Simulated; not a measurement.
C3H4FN, SMILES N#CCCF, a ladder of methods at one geometry

Run with an electronic-structure code, Python API.

The script, `methods.py`:
```python
"""C3H4FN at several levels of theory."""

from pathlib import Path

import dft as az
import numpy as np

GEOMETRY = """
N     2.49090   -0.77760    0.10750
C     1.50440   -0.17260    0.10250
C     0.25370    0.59500    0.09630
C    -0.93930   -0.31620   -0.17180
F    -1.06880   -1.24960    0.84200
H     0.12880    1.09680    1.07900
H     0.31200    1.37140   -0.69550
H    -1.86610    0.29380   -0.21660
H    -0.81560   -0.84120   -1.14350
"""


def main() -> None:
    system = az.Crystal.molecule()
    for line in GEOMETRY.strip().splitlines():
        symbol, *xyz = line.split()
        system = system.atom(symbol, [float(v) for v in xyz])

    job = (
        system.calculation()
        .basis(gaussian="cc-pVDZ")
        .accuracy("medium")
    )

    print("functional    E (Ha)        dipole (D)   HOMO (eV)  LUMO (eV)")
    for name in ["lc_wpbe", "revpbe", "hf", "r2scan0", "blyp", "cam_b3lyp"]:
        r = job.functional(name).forces().orbitals().run(threads=1, runs_dir="runs").report
        lines = Path(r["orbitals_path"]).read_text().splitlines()
        field_of = lambda key: [line.split("=")[1].strip() for line in lines if line.startswith(key)]
        orbitals = [(27.211386 * float(e), s, float(n)) for e, s, n in zip(field_of("Ene="), field_of("Spin="), field_of("Occup="))]
        homo = max(e for e, _, n in orbitals if n > 0.5)
        lumo = min(e for e, _, n in orbitals if n < 0.5)
        dipole = 4.803205 * np.linalg.norm(r["charge_distribution"]["dipole_moment_e_ang"])
        print(f"{name:10s} {r['free_energy_ev'] / 27.211386246:14.6f} {dipole:9.3f} {homo:11.3f} {lumo:10.3f}")


if __name__ == "__main__":
    main()
```

```console
$ python methods.py
functional    E (Ha)        dipole (D)   HOMO (eV)  LUMO (eV)
lc_wpbe       -271.133102     4.408     -12.159      3.049
revpbe        -271.227856     4.136      -7.737     -0.282
hf            -269.823347     4.824     -12.554      4.015
r2scan0       -271.131177     4.512      -9.538      0.829
blyp          -271.226058     4.100      -7.626     -0.254
cam_b3lyp     -271.189184     4.351     -10.688      1.733
```

What to keep in mind:
- These settings explore the input space; basis and method may be short of convergence.
- The geometry is a force-field or estimated start, not a minimum of this method, and the basis set is short of its limit. A lower total doesn't mark the better method: functionals have no common bound, and MP2 and coupled cluster aren't variational.
- Levels such as HOMO and LUMO are orbital energies: with these approximate functionals they aren't the ionisation energy and electron affinity, and their gap isn't the fundamental gap.
- It ran for 20 s on 1 thread of Intel(R) Xeon(R) Platinum 8259CL CPU @ 2.50GHz (Skylake/Cascade Lake) (shared host), peak memory 0.27 GiB.

(Lines on the test bed's own set-up are left out of the output.)
